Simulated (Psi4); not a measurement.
**SiH2S2 (SMILES S[Si]S) at DSD-PBEP86/def2-SVPD (density fitting for correlation)**

Aim: the vertical electron affinity of SiH2S2 at DSD-PBEP86/def2-SVPD (density fitting for correlation), from 2 runs. 

The calculation is run with Psi4 1.11.

2 further runs of the same task are left out: 2 set aside as unsound or not needed.

## (1) The system as given

SiH2S2 has 5 atoms, charge 0, and is taken as a singlet. SMILES: `S[Si]S`. The coordinates come from a PBE0-D4/def2-TZVP relaxation. This is one conformer, not always the lowest.

Bond lengths: S1–Si2 2.140 Å, Si2–S3 2.145 Å, S1–H4 1.344 Å, S3–H5 1.346 Å. Angles: S1–Si2–S3 98.2°, Si2–S1–H4 94.8°, Si2–S3–H5 101.2°.

## (2) The energy at DSD-PBEP86/def2-SVPD (density fitting for correlation)

Input file job.py:

```python
import psi4

psi4.set_memory(1600000000)
psi4.set_num_threads(1)
psi4.core.set_output_file('psi4.out', False)

molecule = psi4.geometry("""
0 1
S     -0.640700    -1.023800    -0.541200
Si    -0.655200     0.968900     0.237800
S      1.426500     1.117300     0.734200
H     -1.954700    -1.042200    -0.825100
H      1.874100    -0.093900     0.352900
symmetry c1
""")

psi4.set_options({
    'puream': True,
    'e_convergence': 1e-09,
    'd_convergence': 1e-08,
    'scf_type': 'pk',
    'dft_radial_points': 99,
    'dft_spherical_points': 590,
    'num_frozen_docc': 15,
})

energy_value, wavefunction = psi4.energy('dsd-pbep86/def2-SVPD', molecule=molecule, return_wfn=True)
print(f'dsd-pbep86/def2-SVPD energy: {energy_value:.10f} Eh')
for k, v in sorted(psi4.core.scalar_variables().items()):
    print(f'{k:45s} {v:18.10f}')
```

Launch:

```
python job.py
```

psi4.out:

```text
=> Loading Basis Set <=

    Name: DEF2-SVPD
    Role: ORBITAL
    Keyword: BASIS

         ---------------------------------------------------------
                                   SCF
                              RKS Reference
                        1 Threads,   1525 MiB Core
         ---------------------------------------------------------

  ==> Geometry <==

    Molecular point group: c1
    Full point group: C1

    Geometry (in Angstrom), charge = 0, multiplicity = 1:

       Center              X                  Y                   Z               Mass
    ------------   -----------------  -----------------  -----------------  -----------------
         S           -0.712151724532    -1.331999424883    -0.672646233429    31.972071174400
         SI          -0.726651724532     0.660700575117     0.106353766571    27.976926534650
         S            1.355048275468     0.809100575117     0.602753766571    31.972071174400
         H           -2.026151724532    -1.350399424883    -0.956546233429     1.007825032230
         H            1.802648275468    -0.402099424883     0.221453766571     1.007825032230

  Running in c1 symmetry.

  Rotational constants: A =      0.41043  B =      0.09618  C =      0.07792 [cm^-1]
  Rotational constants: A =  12304.28775  B =   2883.41284  C =   2335.99162 [MHz]
  Nuclear repulsion =  175.698373892507874

  Charge       = 0
  Multiplicity = 1
  Electrons    = 48
  Nalpha       = 24
  Nbeta        = 24

  ==> Algorithm <==

  SCF Algorithm Type is PK.
  DIIS enabled.
  MOM disabled.
  Fractional occupation disabled.
  Guess Type is SAD.
  Energy threshold   = 1.00e-09
  Density threshold  = 1.00e-08
  Integral threshold = 1.00e-12

  ==> Primary Basis <==

  Basis Set: DEF2-SVPD
    Blend: DEF2-SVPD
    Number of shells: 40
    Number of basis functions: 94
    Number of Cartesian functions: 100
    Spherical Harmonics?: true
    Max angular momentum: 2

  ==> DFT Potential <==

   => LibXC <=

    Version 7.1.2

   => Composite Functional: DSD-PBEP86 <=

    DSD-PBEP86 SCS Double Hybrid XC Functional (not dispersion corrected)

    Deriv               =              1
    GGA                 =           TRUE
    Meta                =          FALSE

    Exchange Hybrid     =           TRUE
    MP2 Hybrid          =           TRUE

   => Exchange Functionals <=

    0.2800     XC_GGA_X_PBE

   => Exact (HF) Exchange <=

    0.7200               HF

   => Correlation Functionals <=

    0.4400     XC_GGA_C_P86

   => MP2 Correlation <=

    MP2 SCS Hybrid      =           TRUE
    MP2 OS Alpha        =       0.510000
    MP2 SS Alpha        =       0.360000

   => LibXC Density Thresholds  <==

    XC_GGA_C_P86:  1.00E-15
    XC_GGA_X_PBE:  1.00E-15

   => Molecular Quadrature <=

    Radial Scheme          =       TREUTLER
    Pruning Scheme         =           NONE
    Nuclear Scheme         =       TREUTLER

    Blocking Scheme        =         OCTREE
    BS radius alpha        =              1
    Pruning alpha          =              1
    Radial Points          =             99
    Spherical Points       =            590
    Total Points           =         281309
    Total Blocks           =           2132
    Max Points             =            256
    Max Functions          =             92
    Weights Tolerance      =       1.00E-15

  ==> Integral Setup <==

  Using in-core PK algorithm.
   Calculation information:
      Number of atoms:                   5
      Number of AO shells:              40
      Number of primitives:             74
      Number of atomic orbitals:       100
      Number of basis functions:        94

      Integral cutoff                 1.00e-12
      Number of threads:                 1

  Performing in-core PK
  Using 19940690 doubles for integral storage.
  We computed 316951 shell quartets total.
  Whereas there are 336610 unique shell quartets.

  ==> DiskJK: Disk-Based J/K Matrices <==

    J tasked:                  Yes
    K tasked:                  Yes
    wK tasked:                  No
    Memory [MiB]:              595
    Schwarz Cutoff:          1E-12

  Cached 50.0% of DFT collocation blocks in 0.318 [GiB].

  Minimum eigenvalue in the overlap matrix is 1.9071669210E-03.
  Reciprocal condition number of the overlap matrix is 2.8592568958E-04.
    Using symmetric orthogonalization.

  ==> Pre-Iterations <==

  SCF Guess: Superposition of Atomic Densities via on-the-fly atomic UHF (no occupation information).

   -------------------------
    Irrep   Nso     Nmo
   -------------------------
     A         94      94
   -------------------------
    Total      94      94
   -------------------------

  ==> Iterations <==

                        Total Energy        Delta E     RMS |[F,P]|

   @RKS iter SAD: -1085.27637715759829   -1.08528e+03   0.00000e+00
   @RKS iter   1: -1085.60450715089200   -3.28130e-01   2.68849e-03 ADIIS/DIIS
   @RKS iter   2: -1085.63910946039914   -3.46023e-02   1.35389e-03 ADIIS/DIIS
   @RKS iter   3: -1085.64898798924696   -9.87853e-03   2.19688e-04 ADIIS/DIIS
   @RKS iter   4: -1085.64944793146196   -4.59942e-04   8.14595e-05 DIIS
   @RKS iter   5: -1085.64951583252991   -6.79011e-05   1.91144e-05 DIIS
   @RKS iter   6: -1085.64952028492462   -4.45239e-06   5.07884e-06 DIIS
   @RKS iter   7: -1085.64952070089043   -4.15966e-07   1.85368e-06 DIIS
   @RKS iter   8: -1085.64952075530050   -5.44101e-08   4.65365e-07 DIIS
   @RKS iter   9: -1085.64952075926180   -3.96130e-09   1.44088e-07 DIIS
   @RKS iter  10: -1085.64952075952442   -2.62617e-10   4.11447e-08 DIIS
   @RKS iter  11: -1085.64952075954989   -2.54659e-11   1.00811e-08 DIIS
   @RKS iter  12: -1085.64952075954920    6.82121e-13   2.85198e-09 DIIS
  Energy and wave function converged.

  ==> Post-Iterations <==

   Electrons on quadrature grid:
      Ntotal   =   47.9999997040 ; deviation = -2.960e-07

    Orbital Energies [Eh]
    ---------------------

    Doubly Occupied:

       1A    -90.867938     2A    -90.863090     3A    -67.881718
       4A     -8.629229     5A     -8.624464     6A     -6.409966
       7A     -6.408102     8A     -6.406156     9A     -6.405432
      10A     -6.403097    11A     -6.401440    12A     -5.885405
      13A     -4.076827    14A     -4.075894    15A     -4.073852
      16A     -0.928063    17A     -0.888404    18A     -0.602398
      19A     -0.540434    20A     -0.478193    21A     -0.410093
      22A     -0.395128    23A     -0.349754    24A     -0.320930

    Virtual:

      25A     -0.015361    26A      0.040939    27A      0.050352
      28A      0.062147    29A      0.084144    30A      0.090541
      31A      0.092345    32A      0.099682    33A      0.109791
      34A      0.123473    35A      0.125347    36A      0.144208
      37A      0.160062    38A      0.180635    39A      0.188508
      40A      0.201538    41A      0.225436    42A      0.238963
      43A      0.241156    44A      0.280068    45A      0.298802
      46A      0.306143    47A      0.307908    48A      0.317236
      49A      0.328586    50A      0.341040    51A      0.347140
      52A      0.366650    53A      0.376327    54A      0.395451
      55A      0.416740    56A      0.430312    57A      0.457946
      58A      0.467971    59A      0.504612    60A      0.513847
      61A      0.611643    62A      0.655937    63A      0.674629
      64A      0.682279    65A      0.694292    66A      0.703430
      67A      0.745184    68A      0.791222    69A      0.850449
      70A      0.885132    71A      0.909745    72A      0.917464
      73A      0.933204    74A      0.953104    75A      0.973501
      76A      1.001118    77A      1.034065    78A      1.061015
      79A      1.065848    80A      1.096536    81A      1.115615
      82A      1.139562    83A      1.168937    84A      1.245270
      85A      1.366490    86A      1.380916    87A      1.422307
      88A      1.476299    89A      1.840953    90A      1.850284
      91A      1.907449    92A      1.929457    93A      2.427711
      94A      2.444242

    Final Occupation by Irrep:
              A
    DOCC [    24 ]
    NA   [    24 ]
    NB   [    24 ]

  @RKS Final Energy: -1085.64952075954920

   => Energetics <=

    Nuclear Repulsion Energy =            175.6983738925078740
    One-Electron Energy =               -1851.3636713910902927
    Two-Electron Energy =                 610.7097637125089022
    DFT Exchange-Correlation Energy =     -20.6939869734755852
    Empirical Dispersion Energy =           0.0000000000000000
    VV10 Nonlocal Energy =                  0.0000000000000000
    Total Energy =                      -1085.6495207595492047

Computation Completed

Properties will be evaluated at   0.000000,   0.000000,   0.000000 [a0]

Properties computed using the SCF density matrix

 Multipole Moments:

 ------------------------------------------------------------------------------------
     Multipole            Electronic (a.u.)      Nuclear  (a.u.)        Total (a.u.)
 ------------------------------------------------------------------------------------

 L = 1.  Multiply by 2.5417464519 to convert [e a0] to [Debye]
 Dipole X            :         -0.1049945           -0.2084042           -0.3133988
 Dipole Y            :          1.3845096           -1.6423088           -0.2577992
 Dipole Z            :          0.5214433           -0.6886525           -0.1672092
 Magnitude           :                                                    0.4389056

 ------------------------------------------------------------------------------------

	total time  =         12 seconds =       0.20 minutes

   => Loading Basis Set <=

    Name: (DEF2-SVPD AUX)
    Role: RIFIT
    Keyword: DF_BASIS_MP2

	 --------------------------------------------------------
	                          DF-MP2
	      2nd-Order Density-Fitted Moller-Plesset Theory
	              RMP2 Wavefunction,   1 Threads

	 --------------------------------------------------------

   => Auxiliary Basis Set <=

  Basis Set: (DEF2-SVPD AUX)
    Blend: DEF2-SVPD-RI
    Number of shells: 90
    Number of basis functions: 280
    Number of Cartesian functions: 329
    Spherical Harmonics?: true
    Max angular momentum: 3

	 --------------------------------------------------------
	                 NBF =    94, NAUX =   280
	 --------------------------------------------------------
	   CLASS    FOCC     OCC    AOCC    AVIR     VIR    FVIR
	   PAIRS      15      24       9      70      70       0
	 --------------------------------------------------------

	-----------------------------------------------------------
	 ==================> DF-MP2 Energies <====================
	-----------------------------------------------------------
	 Reference Energy          =   -1085.6495207595492047 [Eh]
	 Singles Energy            =      -0.0000000000000000 [Eh]
	 Same-Spin Energy          =      -0.1035495096863993 [Eh]
	 Opposite-Spin Energy      =      -0.3170796006016419 [Eh]
	 Correlation Energy        =      -0.4206291102880412 [Eh]
	 Total Energy              =   -1086.0701498698372234 [Eh]
	-----------------------------------------------------------
	 ================> DF-SCS-MP2 Energies <==================
	-----------------------------------------------------------
	 SCS Same-Spin Scale       =       0.3600000000000000 [-]
	 SCS Opposite-Spin Scale   =       0.5100000000000000 [-]
	 SCS Same-Spin Energy      =      -0.0372778234871037 [Eh]
	 SCS Opposite-Spin Energy  =      -0.1617105963068374 [Eh]
	 SCS Correlation Energy    =      -0.4150120239507700 [Eh]
	 SCS Total Energy          =   -1086.0645327834999989 [Eh]
	-----------------------------------------------------------

    DSD-PBEP86 Energy Summary
    -------------------------
    DFT Reference Energy                  = -1085.6495207595492047
    Scaled MP2 Correlation                =    -0.1989884197939411
    @Final double-hybrid DFT total energy = -1085.8485091793431820

	total time  =          1 seconds =       0.02 minutes
```

On the terminal:

```text
dsd-pbep86/def2-SVPD energy: -1085.8485091793 Eh
CURRENT ENERGY                                  -1085.8485091793
CURRENT REFERENCE ENERGY                        -1085.6495207595
DD SOLVATION ENERGY                                 0.0000000000
DFT FUNCTIONAL TOTAL ENERGY                     -1085.6495207595
DFT TOTAL ENERGY                                -1085.8485091793
DFT VV10 ENERGY                                     0.0000000000
DFT XC ENERGY                                     -20.6939869735
DOUBLE-HYBRID CORRECTION ENERGY                    -0.1989884198
DSD-PBEP86 DOUBLE-HYBRID CORRECTION ENERGY         -0.1989884198
DSD-PBEP86 TOTAL ENERGY                         -1085.8485091793
GRID ELECTRONS ALPHA                               23.9999998520
GRID ELECTRONS BETA                                23.9999998520
GRID ELECTRONS TOTAL                               47.9999997040
NUCLEAR REPULSION ENERGY                          175.6983738925
ONE-ELECTRON ENERGY                             -1851.3636713911
PCM POLARIZATION ENERGY                             0.0000000000
PE ENERGY                                           0.0000000000
SCF ITERATION ENERGY                            -1085.6495207595
SCF ITERATIONS                                     12.0000000000
SCF TOTAL ENERGY                                -1085.6495207595
TWO-ELECTRON ENERGY                               610.7097637125
XC GRID RADIAL POINTS                              99.0000000000
XC GRID SPHERICAL POINTS                          590.0000000000
XC GRID TOTAL POINTS                           281309.0000000000
```

It took 14 s on 1 thread of Intel Xeon Platinum 8223CL at 3.00GHz (Skylake/Cascade Lake), shared host; peak memory 0.69 GiB.

[end of part 1 of 2]
